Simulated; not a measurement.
Input file:

```yaml
crystal:
  periodic: [false, false, false]
  atoms:
    - {symbol: O, position_ang: [0.000000, 0.000000, 1.033778]}
    - {symbol: P, position_ang: [0.000000, 0.000000, -0.454425]}
    - {symbol: H, position_ang: [0.000000, -1.166853, -1.222577]}
    - {symbol: H, position_ang: [0.000000, 1.166853, -1.222577]}
basis:
  gaussian: {orbitals: def2-mTZVP}
total_charge: 1
magnetization: {spin_polarized: false}
hamiltonian: {xc: {name: r2SCAN}}
correlation: {method: ccsd, electrons: outside_noble_gas, diis_vectors: 1}
output: {forces: true}
```

```sh
$ dft run in.yaml --threads 1 --pin off --events-out ev --progress --plain --max-ram 2393MiB
```

Q: Roughly how long does this take on 1 thread of Intel Xeon, shared host, and how much host memory?

A: 9.5 s wall and 0.16 GiB.

```
458 factors; integrals over basis functions are off by at most 1.1e-3 eV
mean field evaluation 1: about -11337.3245 eV, gradient 1.1e2 eV
mean field evaluation 2: about -11337.3174 eV, gradient 1.1e2 eV
mean field evaluation 4: about -11354.3785 eV, gradient 2.8e1 eV
mean field evaluation 8: about -11357.1606 eV, gradient 3.7e-1 eV
mean field evaluation 16: about -11357.1557 eV, gradient 5.6e-6 eV
mean field evaluation 32: about -11298.6243 eV, gradient 5.7e1 eV
mean field -11357.15569574 eV, -417.3677736619 hartree, gradient 5.7e-6 eV, S^2 0.000000; 2 other end points of the search recorded, 0 dependent functions left out
6 core orbitals not correlated: weight in the atoms' cores, before any rotation towards them, 1.000 or more for the frozen orbitals, at most 0.000 for the correlated occupied ones
reference -11331.11816374 eV, -416.4109120096 hartree; 6, 6 occupied and 40, 40 virtual orbitals, 458 factors
second order -9.36225609 eV of doubles, -0.40631522 eV of singles
cycle   1  -8.64727836 eV  change     1.1e0 eV  update   1.4e-1
cycle   2  -9.15588093 eV  change   -5.1e-1 eV  update   7.1e-2
cycle   3  -9.25557264 eV  change   -1.0e-1 eV  update   1.5e-2
cycle   4  -9.28295136 eV  change   -2.7e-2 eV  update   7.1e-3
cycle   5  -9.29752384 eV  change   -1.5e-2 eV  update   3.3e-3
cycle   6  -9.29567256 eV  change    1.9e-3 eV  update   1.2e-3
cycle   7  -9.29527158 eV  change    4.0e-4 eV  update   8.8e-4
cycle   8  -9.29601747 eV  change   -7.5e-4 eV  update   5.2e-4
cycle   9  -9.29552067 eV  change    5.0e-4 eV  update   3.4e-4
cycle  10  -9.29612159 eV  change   -6.0e-4 eV  update   1.5e-4
cycle  11  -9.29599388 eV  change    1.3e-4 eV  update   1.0e-4
cycle  12  -9.29607899 eV  change   -8.5e-5 eV  update   5.8e-5
cycle  13  -9.29602008 eV  change    5.9e-5 eV  update   3.5e-5
cycle  14  -9.29607698 eV  change   -5.7e-5 eV  update   1.3e-5
cycle  15  -9.29606764 eV  change    9.3e-6 eV  update   7.7e-6
WARN: the results are in doubt because among natural orbitals full CI differs from the method by -0.103 eV
the calculation of the forces begins
Total energy: -11340.41423138 eV, -416.7525361944 hartree
Atom 0 at     0.000000     0.000000     1.033778 Å, force    -0.000000    -0.000000    -1.773567 eV/Å
Atom 1 at     0.000000     0.000000    -0.454425 Å, force     0.000000     0.000000     1.850589 eV/Å
Atom 2 at     0.000000    -1.166853    -1.222577 Å, force     0.000000    -0.401074    -0.038511 eV/Å
Atom 3 at     0.000000     1.166853    -1.222577 Å, force     0.000000     0.401074    -0.038511 eV/Å
Dipole moment:    -0.000000    -0.000000    -0.993757 e Å
In doubt: among natural orbitals full CI differs from the method by -0.103 eV
```

Forces (eV/Å):
```
O    0.000  0.000 -1.774
P    0.000  0.000  1.851
H    0.000 -0.401 -0.039
H    0.000  0.401 -0.039
```
